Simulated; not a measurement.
System: hcp Os. Method: PBE (PAW).

Numerical settings: plane-wave cutoff 500 eV, 20×14×1 k mesh (along the axes of the cell as run), Fermi–Dirac smearing 0.1 eV, scalar-relativistic PAW data made under PBE.

Question: Give the computed surface energy of the (10-10) face and work function of the (10-10) face.

Answer: 
* **surface energy of the (10-10) face**: 3.47 J/m²
* **work function of the (10-10) face**: 5.08 eV

The slab of 12 atoms is relaxed and unreconstructed.

Spin–orbit coupling is not included.

The computed numbers hold no vibrational or temperature effects.

Computing time: roughly 21 core-minutes.
